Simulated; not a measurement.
Input file:

```yaml
crystal:
  periodic: [false, false, false]
  atoms:
    - {symbol: Br, position_ang: [-2.119609, 0.369878, 0.000000]}
    - {symbol: H, position_ang: [-0.451609, 0.369878, 0.000000]}
    - {symbol: Si, position_ang: [1.087391, 0.369878, 0.000000]}
    - {symbol: H, position_ang: [1.483826, -1.109635, 0.000000]}
basis:
  gaussian: {orbitals: cc-pVDZ}
magnetization: {spin_polarized: true, initial_magnetization: 1}
correlation: {method: bccd_t, electrons: valence, diis_vectors: 12}
accuracy: high
```

```sh
$ dft run in.yaml --threads 1 --pin off --events-out ev --progress --plain --max-ram 2393MiB
```

Problem. Roughly how long does this take on 1 thread of Arm Neoverse V2, shared host, and how much host memory?

Solution. 49 s wall and 0.28 GiB.

```
1068 factors; integrals over basis functions are off by at most 4.7e-9 eV
mean field evaluation 1: about -77887.6419 eV, gradient 1.1e1 eV
mean field evaluation 2: about -77887.6460 eV, gradient 1.1e1 eV
mean field evaluation 4: about -77888.8857 eV, gradient 1.7e0 eV
mean field evaluation 8: about -77889.0096 eV, gradient 2.9e-1 eV
mean field evaluation 16: about -77889.0158 eV, gradient 2.7e-8 eV
mean field evaluation 32: about -77888.8808 eV, gradient 1.7e0 eV
mean field evaluation 64: about -77889.0158 eV, gradient 9.8e-4 eV
mean field evaluation 96: about -77887.5938 eV, gradient 5.2e0 eV
mean field evaluation 128: about -77888.7566 eV, gradient 1.2e-1 eV
mean field evaluation 160: about -77888.7574 eV, gradient 4.2e-3 eV
...
cycle  27  -6.74001886 eV  change   -6.7e-8 eV  update   7.6e-8
cycle  28  -6.74001859 eV  change    2.7e-7 eV  update   9.1e-8
cycle  29  -6.74001855 eV  change    4.1e-8 eV  update   4.2e-8
cycle  30  -6.74001852 eV  change    2.5e-8 eV  update   2.1e-8
cycle  31  -6.74001851 eV  change    8.1e-9 eV  update   1.1e-8
cycle  32  -6.74001851 eV  change   4.4e-10 eV  update   6.3e-9
cycle  33  -6.74001851 eV  change   -3.2e-9 eV  update   3.8e-9
cycle  34  -6.74001852 eV  change   -1.6e-9 eV  update   2.1e-9
cycle  35  -6.74001852 eV  change  -2.4e-10 eV  update   1.0e-9
cycle  36  -6.74001852 eV  change  -2.7e-10 eV  update  6.2e-10
perturbative correction -0.16748792 eV, -0.0061550677 hartree
Total energy: -77895.98574853 eV, -2862.6246764629 hartree
```
